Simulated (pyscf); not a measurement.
9 silicon, germanium or tin steps of one kind (four-centre exchange, radical): barrier in kcal/mol, from the separated reactants or the lowest minimum found. Structures and frequencies: ωB97X-D3(BJ)/def2-SVP in PySCF. Functionals in def2-TZVP; the last column is ωB97M-D3(BJ)/def2-TZVP. Rows were drawn at random from the steps of this kind and element class whose saddle was verified and whose references are stable.

```json
[
 {"step": "`[F][SiH3]` + `[F][C]([F])[SiH3]` [doublet] -> `[SiH4]` + `[F][SiH2][C]([F])[F]` [doublet]", "PBE": "30.1", "B3LYP-D3(BJ)": "34.7", "M06-2X": "35.0", "ωB97M-D3(BJ)": "33.4"},
 {"step": "`[NH2][NH2]` + `[SiH3]` [doublet] -> `[NH2][NH][SiH2]` [doublet] + `[H][H]`", "PBE": "32.4", "B3LYP-D3(BJ)": "38.0", "M06-2X": "40.2", "ωB97M-D3(BJ)": "39.7"},
 {"step": "`[OH][GeH2]` [doublet] + `[ClH]` → `[Cl][GeH2]` [doublet] + `[OH2]`", "PBE": "-1.4", "B3LYP-D3(BJ)": "1.0", "M06-2X": "1.4", "ωB97M-D3(BJ)": "3.2"},
 {"step": "`[NH2][SiH2]` [doublet] + `[FH]` -> `[NH2][SiH][F]` [doublet] + `[H][H]`", "PBE": "16.8", "B3LYP-D3(BJ)": "22.7", "M06-2X": "23.5", "ωB97M-D3(BJ)": "22.9"},
 {"step": "`[F][SiH2]` [doublet] + `[OH2]` → `[OH][SiH][F]` [doublet] + `[H][H]`", "PBE": "17.8", "B3LYP-D3(BJ)": "23.2", "M06-2X": "24.1", "ωB97M-D3(BJ)": "23.0"},
 {"step": "`[CH3][Si]([Cl])[Cl]` [doublet] + `[ClH]` -> `[CH4]` + `[Cl][Si]([Cl])[Cl]` [doublet]", "PBE": "25.7", "B3LYP-D3(BJ)": "32.2", "M06-2X": "32.0", "ωB97M-D3(BJ)": "32.9"},
 {"step": "`[FH]` + `[OH][SiH][F]` [doublet] → `[F][SiH][F]` [doublet] + `[OH2]`", "PBE": "6.3", "B3LYP-D3(BJ)": "11.0", "M06-2X": "9.9", "ωB97M-D3(BJ)": "10.5"},
 {"step": "`[FH]` + `[OH][Ge]([F])[F]` [doublet] → `[F][Ge]([F])[F]` [doublet] + `[OH2]`", "PBE": "-0.7", "B3LYP-D3(BJ)": "3.0", "M06-2X": "2.6", "ωB97M-D3(BJ)": "3.2"},
 {"step": "`[SiH2][Cl]` [doublet] + `[OH2]` -> `[OH][SiH][Cl]` [doublet] + `[H][H]`", "PBE": "20.2", "B3LYP-D3(BJ)": "25.4", "M06-2X": "26.7", "ωB97M-D3(BJ)": "25.3"}
]
```

Differences from the last column (kcal/mol): PBE: mean -5.2, median -5.0, mean size 5.2, lower in 9 of 9; B3LYP-D3(BJ): mean -0.3, median -0.2, mean size 0.8, lower in 5 of 9; M06-2X: mean +0.2, median +0.6, mean size 1.0, lower in 4 of 9. PBE is closest for row 1 (3.3 kcal/mol apart) and farthest for row 2 (7.3 kcal/mol). PBE, r²SCAN and M06-2X carry no added dispersion term. The last column is a level with limits of its own. Each barrier is that of the saddle found. Elements up to Kr have no core potential and no relativistic terms here.
